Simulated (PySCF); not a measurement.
PySCF input:

```python
from pyscf import gto, scf, dft

mol = gto.M(
    atom='''
    Si    0.00522298    0.00088878    0.13274662
    H    -0.03423424    1.08488138   -0.93662313
    H    -0.03888754   -1.09732424   -0.92182957
    ''',
    basis='def2-tzvpd',
    charge=0,
    spin=2,
    verbose=4,
)

mf = dft.UKS(mol, xc='m062x').density_fit(auxbasis='def2-universal-jkfit')
mf.grids.level = 4
mf.conv_tol = 1e-9
mf.max_cycle = 100
mf.max_memory = 1500
mf.kernel()
if not mf.converged:
    mf = mf.newton()
    mf.kernel(mf.make_rdm1())
for _ in range(2):
    mo, _, stable, _ = mf.stability(return_status=True)
    if stable:
        break
    mf.kernel(mf.make_rdm1(mo, mf.mo_occ))
mf.analyze()
```

Question: What final total energy does it print?

Answer: -290.54540 Eh (M06-2X/def2-TZVPD).
